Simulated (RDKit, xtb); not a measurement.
Species: C4H6 (charge 0, singlet). SMILES: C1[C@H]2C[C@@H]12

Atoms: C1, C2, C3, C4, H5, H6, H7, H8, H9, H10. Bonds: C1-C3, C1-C4, C1-H5, C1-H6, C2-C3, C2-C4, C2-H7, C2-H8, C3-C4, C3-H9, C4-H10.

Optimised bond lengths (Å) and angles (degrees) at several levels: GFN-FF with xtb; UFF with RDKit; GFN1-xTB with xtb.

```json
[
 {"coordinate": "C1-C3", "GFN-FF": "1.516", "UFF": "1.512", "GFN1-xTB": "1.495"},
 {"coordinate": "C1-H5", "GFN-FF": "1.091", "UFF": "1.110", "GFN1-xTB": "1.087"},
 {"coordinate": "C1-H6", "GFN-FF": "1.092", "UFF": "1.111", "GFN1-xTB": "1.087"},
 {"coordinate": "C3-C4", "GFN-FF": "1.571", "UFF": "1.537", "GFN1-xTB": "1.490"},
 {"coordinate": "C3-H9", "GFN-FF": "1.097", "UFF": "1.113", "GFN1-xTB": "1.075"},
 {"coordinate": "C3-C1-C4", "GFN-FF": "62.4", "UFF": "61.1", "GFN1-xTB": "59.8"},
 {"coordinate": "C3-C1-H5", "GFN-FF": "117.7", "UFF": "113.9", "GFN1-xTB": "118.9"},
 {"coordinate": "C3-C1-H6", "GFN-FF": "118.6", "UFF": "114.8", "GFN1-xTB": "117.8"},
 {"coordinate": "H5-C1-H6", "GFN-FF": "113.1", "UFF": "122.8", "GFN1-xTB": "113.7"},
 {"coordinate": "C1-C3-C2", "GFN-FF": "104.0", "UFF": "111.8", "GFN1-xTB": "96.9"}
]
```
